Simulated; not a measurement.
We consider cubic Cu3N, described by r²SCAN0 (plane waves, PAW).

Numerical settings: plane-wave cutoff 520 eV, 6×6×6 k mesh, Fermi–Dirac smearing 0.01 eV, no spin polarisation, scalar-relativistic PAW data made under PBE.

Cell (measured lattice):

```
CELL_PARAMETERS angstrom
      3.80700     0.00000     0.00000
      0.00000     3.80700     0.00000
      0.00000     0.00000     3.80700
ATOMIC_POSITIONS crystal
  Cu 0.50000 0.00000 0.00000
  Cu 0.00000 0.50000 0.00000
  Cu 0.00000 0.00000 0.50000
  N  0.00000 0.00000 0.00000
```

### Question
Give the computed band gap, smallest direct gap on the k points sampled and Γ–Γ gap.

### Answer

- band gap = 1.71 eV (on the SCF k mesh) (indirect)
- smallest direct gap on the k points sampled = 2.53 eV
- Γ–Γ gap = 5.87 eV

Note: cell and atoms aren't relaxed at this level (pressure -1.0 GPa).

The computed numbers hold no vibrational or temperature effects.

Computing time: roughly 4 core-minutes.
